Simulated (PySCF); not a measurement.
Isomers of C4H8O, one GFN2-xTB conformer each. Single-point energies are computed at PBE0/pcSseg-1 (PySCF, gas phase, no added dispersion term), electronic only.

Task: Rank them by PBE0/pcSseg-1 energy, lowest first (kJ/mol).
A. `[CH3:1]/[CH:2]=[CH:3]/[O:4][CH3:5]` with C2–C3–O4–C5 0°
B. `[OH:1][CH2:2][CH:3]1[CH2:4][CH2:5]1` with H–O1–C2–C3 -54°, O1–C2–C3–C4 85°
C. `[CH2:1]=[C:2]([CH3:3])[O:4][CH3:5]` with C1–C2–O4–C5 0° (2-methoxypropene)

Result: C (0.0), B (13.1), A (14.3).

Neighbours about 10 kJ/mol apart or less (OCC1CC1 and C/C=C/OC) can change places with a better method, another conformer or zero-point energy. GFN2-xTB itself gives, in the same order: 0.0, 10.8, 5.3. Both levels put the same isomer lowest; measured from each level's own lowest isomer, the values differ by up to 9.0 kJ/mol (C/C=C/OC: 5.3 against 14.3).

Task: Which frontier levels, dipoles and rotational constants go with these structures?

Result: 
```csv
SMILES,"HOMO (eV, PBE0/pcSseg-1)",LUMO (eV),dipole (D),"A, B, C (MHz)"
C=C(C)OC,-6.55,1.17,0.63,"9136, 4081, 2924"
OCC1CC1,-7.66,1.50,1.72,"12715, 3220, 2888"
C/C=C/OC,-6.34,1.26,1.13,"16389, 2636, 2337"
```

Cost: 3 timed runs behind this (PBE0/pcSseg-1 NMR shielding; inputs of 13 atoms) took 7.5 to 9.6 s of wall time each, on one thread (processor not recorded).
